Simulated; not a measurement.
Input file for the program: U-wB97X-V/cc-pVTZ on CHN (SMILES C#N), a point of a bond scan (R = 1.173 Å).

Input:
```yaml
crystal:
  periodic: [false, false, false]
  atoms:
    - {symbol: C, position_ang: [-0.00000000, -0.00000000, -0.49688465]}
    - {symbol: N, position_ang: [0.00000000, 0.00000000, 0.64927711]}
    - {symbol: H, position_ang: [0.00000000, 0.00000000, -1.67030659]}
basis:
  gaussian:
    orbitals: cc-pVTZ
hamiltonian:
  xc: {name: wB97X-V}
magnetization: {spin_polarized: true, initial_magnetization: 0}
```

Q: What total energy does the run end on?

A: -93.4194 hartree.
